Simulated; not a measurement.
Input file:

```yaml
crystal:
  periodic: [false, false, false]
  atoms:
    - { symbol: "N", position_ang: [-1.2987, -0.4586, 1.0521] }
    - { symbol: C, position_ang: [-0.3297, 0.2303, 0.2659] }
    - { symbol: O, position_ang: [0.82925, -0.59395, 0.1686] }
    - { symbol: F, position_ang: [-0.78241, 0.41296, -1.01901] }
    - { symbol: C, position_ang: [-0.01883, 1.61723, 0.86797] }
    - { symbol: S, position_ang: [1.24681, 2.53727, -0.0846] }
    - { symbol: H, position_ang: [-2.0619, 0.2771, 1.1444] }
    - { symbol: H, position_ang: [-1.7015, -1.1178, 0.4331] }
    - { symbol: H, position_ang: [0.97952, -0.50197, -0.80627] }
    - { symbol: H, position_ang: [-0.96626, 2.23634, 0.86301] }
    - { symbol: H, position_ang: [0.30613, 1.51415, 1.88852] }
    - { symbol: H, position_ang: [2.21634, 1.66968, 0.11923] }
basis:
  gaussian: { orbitals: "6-31G" }
hamiltonian:
  xc: lda
relax:
  f_tol: 0.015
  max_steps: 40
```

Launched with:

```bash
$ dft run input.yaml --threads 1 --pin off --max-ram 2048MiB --backend cpu --events-out ev --progress --plain --runs-dir out
```

Hardware: 1 thread of Arm Neoverse V2 (shared host).

Question: Roughly how long does this run take, and how much memory?

Answer: 81 s, with a peak of 0.2 GiB, for 21 ionic steps.
